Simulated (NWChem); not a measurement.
Lowest excitation of acetic acid (C2H4O2)

SMILES: C(O)(C)=O
```xyz
8

C      1.3480     0.3505     0.0000
C     -0.0703    -0.1359     0.0000
O     -0.9451     0.8829     0.0000
O     -0.4204    -1.2855     0.0000
H      2.0306    -0.5058     0.0000
H      1.5274     0.9785    -0.8848
H      1.5274     0.9785     0.8848
H     -1.8277     0.4815     0.0000
```
Charge 0, spin multiplicity 1.

The numbers come from NWChem runs, not from measurements. The geometry was optimised at PBE0/def2-SVP, a minimum by its harmonic frequencies. It is one conformer; others weren't searched.

Basis set: def2-SVP.

The correlated methods keep 4 core orbitals frozen. B3LYP has NWChem's definition, with VWN1-RPA local correlation. No row is a measurement; the coupled-cluster row has its own basis-set and correlation limits.

Task: Order these methods by the lowest vertical singlet excitation energy they give, lowest first: TD-B3LYP, CIS, TD-PBE, EOM-CCSD.

Result: TD-PBE (5.75 eV), TD-B3LYP (5.90 eV), EOM-CCSD (6.14 eV), CIS (6.89 eV)
